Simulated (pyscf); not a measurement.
Single points on ωB97X-D3(BJ)/def2-SVP structures (PySCF, gas phase). MP2 and CC: frozen core, UHF for open shells. ΔMP2 is the change of the MP2 total energy from the triple- to the quadruple-zeta basis.

Problem. For the elementary gas-phase step •HC=CH–CH=CH₂ → HC≡CH + •HC=CH₂ (doublet surface; C–C broken, none formed), what barrier and reaction energy does CCSD(T)/def2-TZVPP + ΔMP2(QZVPP) give, measured from the reactant's lowest minimum found?

Solution. ΔE‡ = 46.7 kcal/mol, ΔE = +41.0 kcal/mol. Zero-point energy shifts the barrier by -4.0 kcal/mol. It is a bond scission, with an imaginary mode of 419i cm⁻¹. On the reactant side the descent ends in a point that may be a rotor saddle (no frequency run), 2.3 kcal/mol over the lowest minimum found and 47.6 kcal/mol under the saddle at ωB97X-D3(BJ)/def2-TZVP. At ωB97X-D3(BJ)/def2-TZVP the barrier from the zero used here is 49.9 kcal/mol. The same reactants have a lower exit, to cyclic C₄H₅ (SMILES [CH2]C1C=C1) [doublet] (barrier +26.3 kcal/mol at ωB97M-D3(BJ)/def2-TZVP, against +47.7 kcal/mol here). •HC=CH–CH=CH₂ lies 11.3 kcal/mol over its isomer •HC=C=CH–CH₃ (electronic energy, ωB97M-D3(BJ)/def2-TZVP). One saddle was located; it need not be the lowest between these sides. The CCSD(T) − MP2 part came from the unnamed code, without density fitting, on the same reference. An open-shell T1 diagnostic exceeds 0.045. A UHF reference is spin-contaminated (<S²> up to 1.26), which harms MP2 most.
